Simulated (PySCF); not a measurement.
Choosing a molecule for a target property.

Species are written as SMILES; each is one conformer at its optimised geometry, gas phase, non-relativistic unless stated. Electronic properties by PySCF.

Dipoles, sizes and rotational constants follow the conformer. The torsions of the flexible species, by atom-mapped SMILES:
- `[O:1]=[N+:2]([O-:3])[c:4]1[cH:5][cH:6][c:7]([Cl:8])[cH:9][cH:10]1`: O1–N2–C4–C5 0°
- `[CH3:1][CH:2]([CH3:3])[C@@H:4]1[O:5][C@@H:6]1[O:7][CH:8]([F:9])[F:10]`: C1–C2–C4–O5 -87°, O5–C6–O7–C8 64°, C6–O7–C8–F9 79°
- `[CH:1]#[C:2][P@@:3](=[S:4])([CH2:5][C:6]#[N:7])[CH2:8][CH2:9][CH3:10]`: C2–P3–C5–C6 62°, C2–P3–C8–C9 -176°, P3–C8–C9–C10 -173°
- `[CH2:1]=[CH:2][C@H:3]([SiH3:4])[C:5]1=[CH:6][SiH2:7][CH2:8]1`: C1–C2–C3–Si4 -104°, C2–C3–C5–C6 -136°
- `[F:1][SiH2:2][N:3]([CH2:4][CH2:5][SiH3:6])[CH:7]1[CH2:8][CH2:9]1`: F1–Si2–N3–C4 -71°, Si2–N3–C4–C5 83°, N3–C4–C5–Si6 -176°, Si2–N3–C7–C8 58°

Problem. Wanted: HOMO–LUMO gap between 6.5 eV and 9 eV (PBE0/pcSseg-1) and dipole moment below 1.4 D (PBE0/pcSseg-1), at GFN2-xTB geometries. Which candidate meets both?
A. `C1=C([C@H](C=C)[SiH3])C[SiH2]1`
B. `O=C1C=CC2=CC=CC=C2O1`
C. `C#C[P@@](=S)(CC#N)CCC`
D. `O=[N+]([O-])c1ccc(Cl)cc1`
E. `CC(C)[C@@H]1O[C@@H]1OC(F)F`
F. `F[SiH2]N(C1CC1)CC[SiH3]`

Solution. A. Computed values:
```
                       species  HOMO–LUMO gap  dipole moment
          O=C1C=CC2=CC=CC=C2O1        5.02 eV         5.01 D
      O=[N+]([O-])c1ccc(Cl)cc1        5.30 eV         3.19 D
         C#C[P@@](=S)(CC#N)CCC        6.20 eV         0.78 D
C1=C([C@H](C=C)[SiH3])C[SiH2]1        6.76 eV         0.39 D
       F[SiH2]N(C1CC1)CC[SiH3]        7.67 eV         2.08 D
    CC(C)[C@@H]1O[C@@H]1OC(F)F        9.94 eV         2.60 D
```

Timing: 6 timed runs behind this (PBE0/pcSseg-1 NMR shielding; inputs of 14 to 23 atoms) took 52 to 97 s of wall time each (median 60 s), on one thread of various Arm Neoverse and Intel Xeon processors (where recorded). Some hosts were shared, so the times are rough.
